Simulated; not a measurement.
**How the surface energy of the (111) face of diamond-structure Si moves with the method**

No measured value is used here.

Task: Put these levels in order of the surface energy of the (111) face that they give for diamond-structure Si, smallest first: LDA, PBE, PBEsol.

Result: PBE (1.57 J/m²), PBEsol (1.67 J/m²), LDA (1.74 J/m²)

Computed faces are unreconstructed. Each level is taken at its own relaxed cell. The program's density-functional and Hartree–Fock values are scalar-relativistic unless marked +SOC, with PAW data made under PBE.
